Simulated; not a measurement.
Consider the interaction energy of a dimer with the counterpoise correction of CH₄FN, SMILES NCF (unnamed code through its Python package).

The script, `dimer_ch4fn.py`:
```python
# -*- coding: utf-8 -*-
'''Binding of a CH4FN dimer at a trial geometry.'''

import dft as az

FIRST = [
    ('N', (-0.4405, -0.1727, -0.7792)),
    ('C', (0.4467, -0.1284, 0.3049)),
    ('F', (-0.0949, 0.7018, 1.2337)),
    ('H', (-1.3172, -0.3887, -0.4071)),
    ('H', (-0.6129, 0.8366, -1.0887)),
    ('H', (0.5651, -1.1072, 0.7358)),
    ('H', (1.4534, 0.2585, 0.0005)),
]
SECOND = [
    ('N', (-0.1385, 3.6628, -2.2025)),
    ('C', (-0.6611, 3.4034, -0.9281)),
    ('F', (0.2018, 2.5602, -0.304)),
    ('H', (0.7854, 3.9485, -2.0668)),
    ('H', (0.0261, 2.7176, -2.6755)),
    ('H', (-0.7361, 4.3133, -0.3587)),
    ('H', (-1.6735, 2.9263, -0.985)),
]

def energy(atoms, ghosts=()):
    molecule = az.Crystal.molecule()
    for symbol, xyz in atoms:
        molecule = molecule.atom(symbol, xyz)
    calc = (
        molecule.calculation()
        .basis(gaussian='def2-SVP')
        .functional('pbe')
    )
    deck = calc.input()
    if ghosts:
        deck = deck.set(az.key.basis.gaussian.ghost_atoms, [{'symbol': s, 'position_ang': list(xyz)} for s, xyz in ghosts])
    return az.Session.from_dict(deck).plan().execute().report['free_energy_ev']

# monomers in their own basis and in the basis of the dimer
both = energy(FIRST + SECOND)
alone = energy(FIRST) + energy(SECOND)
ghosted = energy(FIRST, SECOND) + energy(SECOND, FIRST)
print(f'dimer {both:.6f} eV')
print(f'interaction, uncorrected   {96.485332 * (both - alone):8.3f} kJ/mol')
print(f'interaction, counterpoise  {96.485332 * (both - ghosted):8.3f} kJ/mol')
print(f'basis-set superposition    {96.485332 * (alone - ghosted):8.3f} kJ/mol')
```

How large is the interaction at this pose, and how much of it is basis-set superposition?

Uncorrected it is 5.228 kJ/mol, with the counterpoise correction 22.883 kJ/mol; the difference, 17.655 kJ/mol, is the superposition error. In this basis both values are repulsive.

The output:

```console
$ python dimer_ch4fn.py
dimer -10597.395159 eV
interaction, uncorrected      5.228 kJ/mol
interaction, counterpoise    22.883 kJ/mol
basis-set superposition      17.654 kJ/mol
```

Caveats:
- Total energies depend on the basis set; only differences at equal settings carry meaning.
- The dimer is a generated trial pose of unrelaxed monomers, not a minimum, so the figure is no binding energy, and the basis set is small.
- This level lacks the dispersion part of the attraction (electrostatics and induction are there), which can decide the sign where the interaction is weak.
- Finished in 12 s on 1 thread of Arm Neoverse V1, with other jobs on the host, peak memory 0.21 GiB.
